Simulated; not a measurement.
Y-SnCl3: computed trends

13 gas-phase species were relaxed and their properties computed with B3LYP-D3(BJ)/def2-TZVP // PBE0-D3(BJ)/def2-SVP. The level after // gave the geometry. B3LYP has the VWN-RPA correlation part, as in Gaussian.

Orbital energies are measured against the vacuum level. The ionisation energy is E(N − 1) − E(N) at the parent's geometry. In the def2 sets, heavy atoms carry core potentials.

A: `[Cl][Sn]([Cl])[Cl]` (4 atoms, charge 0, multiplicity 2)
B: `[CH3][Sn]([Cl])([Cl])[Cl]` (8 atoms, charge 0, multiplicity 1)
C: `C[CH2][Sn]([Cl])([Cl])[Cl]` (11 atoms, charge 0, multiplicity 1)
D: `C[CH](C)[Sn]([Cl])([Cl])[Cl]` (14 atoms, charge 0, multiplicity 1)
E: `CCC[CH2][Sn]([Cl])([Cl])[Cl]` (C–C–C–C torsion 180°, C–C–C–Sn torsion -180°) (17 atoms, charge 0, multiplicity 1)
F: `C[C](C)(C)[Sn]([Cl])([Cl])[Cl]` (17 atoms, charge 0, multiplicity 1)
G: `C=[CH][Sn]([Cl])([Cl])[Cl]` (9 atoms, charge 0, multiplicity 1)
H: `C=C[CH2][Sn]([Cl])([Cl])[Cl]` (C–C–C–Sn torsion 99°) (12 atoms, charge 0, multiplicity 1)
I: `[Cl][Sn]([Cl])([Cl])[CH2]c1ccccc1` (Sn–C–C–C torsion 89°) (18 atoms, charge 0, multiplicity 1)
J: `[Cl][Sn]([Cl])([Cl])[c]1ccccc1` (15 atoms, charge 0, multiplicity 1)
K: `F[C](F)(F)[Sn]([Cl])([Cl])[Cl]` (8 atoms, charge 0, multiplicity 1)
L: `FC(F)(F)[CH2][Sn]([Cl])([Cl])[Cl]` (11 atoms, charge 0, multiplicity 1)
M: `C=CC[CH2][Sn]([Cl])([Cl])[Cl]` (C–C–C–C torsion -116°, C–C–C–Sn torsion 180°) (15 atoms, charge 0, multiplicity 1)

```tsv
species	HOMO (eV)	LUMO (eV)	HOMO–LUMO gap (eV)	vertical ionisation energy (Delta-SCF) (eV)	dipole moment (D)
A	–	–	–	–	2.11
B	-8.83	-2.54	6.29	10.78	3.49
C	-8.50	-2.48	6.02	10.36	3.92
D	-8.21	-2.46	5.75	10.00	4.22
E	-8.40	-2.44	5.96	10.11	–
F	-7.98	-2.47	5.51	9.71	4.43
G	-8.80	-2.56	6.23	10.69	3.65
H	-7.55	-2.69	4.87	9.47	–
I	-7.09	-2.63	4.46	8.80	–
J	-7.85	-2.49	5.36	9.75	4.49
K	-9.19	-3.28	5.91	11.13	0.58
L	-9.15	-2.92	6.23	11.06	2.31
M	-7.73	-2.53	5.20	9.65	–
```

The HOMO runs from -9.19 eV (K) to -7.09 eV (I), a spread of 2.10 eV. The LUMO runs from -3.28 eV (K) to -2.44 eV (E), a spread of 0.84 eV. The HOMO–LUMO gap runs from 4.46 eV (I) to 6.29 eV (B), a spread of 1.83 eV. The vertical ionisation energy (Delta-SCF) runs from 8.80 eV (I) to 11.13 eV (K), a spread of 2.33 eV. The dipole moment runs from 0.58 D (K) to 4.49 D (J), a spread of 3.91 D. The vertical ionisation energy (Delta-SCF) plus ε(HOMO) averages 1.85 eV, a measure of how far orbital energies of this functional are from removal energies.

PBE-D3(BJ)/def2-TZVP // PBE0-D3(BJ)/def2-SVP minus the first level at the same geometries, species by species (eV):

```tsv
species	HOMO–LUMO gap	vertical ionisation energy (Delta-SCF)
A	–	–
B	-1.71	-0.44
C	-1.60	-0.41
D	-1.56	-0.37
E	-1.59	-0.44
F	-1.52	-0.33
G	-1.66	-0.47
H	-1.42	-0.22
I	-1.30	-0.15
J	-1.36	-0.26
K	-1.69	-0.56
L	-1.75	-0.52
M	-1.48	-0.35
```

The mean shift of the HOMO–LUMO gap is -1.55 eV. The mean shift of the vertical ionisation energy (Delta-SCF) is -0.38 eV. Orbital gaps move far more with the share of exact exchange than differences of total energies do.

Derived quantity: electronic energy of homolysis of the metal–ligand bond (relaxed doublet parts, no counterpoise, zero-point or spin–orbit term), in kcal/mol. Level 1: B3LYP-D3(BJ)/def2-TZVP // PBE0-D3(BJ)/def2-SVP. Level 2: CAM-B3LYP-D3(BJ)/def2-TZVP // PBE0-D3(BJ)/def2-SVP. Level 3: PBE-D3(BJ)/def2-TZVP // PBE0-D3(BJ)/def2-SVP.

| case | level 1 | level 2 | level 3 |
|---|---|---|---|
| allyl | 47.7 | 50.3 | 48.9 |
| trifluoromethyl | 50.8 | 53.6 | 52.3 |
| benzyl | 51.8 | 54.4 | 52.5 |
| tert-butyl | 57.3 | 59.0 | 57.5 |
| isopropyl | 59.0 | 61.1 | 59.7 |
| 2,2,2-trifluoroethyl | 60.1 | 63.3 | 61.3 |
| ethyl | 61.5 | 64.1 | 62.7 |
| but-3-enyl | 62.2 | 64.8 | 63.3 |
| n-butyl | 62.5 | 65.1 | 63.6 |
| methyl | 64.8 | 68.0 | 66.6 |
| vinyl | 70.1 | 73.1 | 70.6 |
| phenyl | 72.3 | 75.1 | 71.7 |

At level 1 the values run from 47.7 to 72.3 kcal/mol. Level 2 differs from level 1 by 2.7 kcal/mol on average, and both put the cases in the same order.

Limits: lone species in the gas phase, one start for each with no search for lower structures at the DFT level, no frequency check at the DFT level, no zero-point, thermal or spin–orbit terms unless named.

Codes: unnamed code.
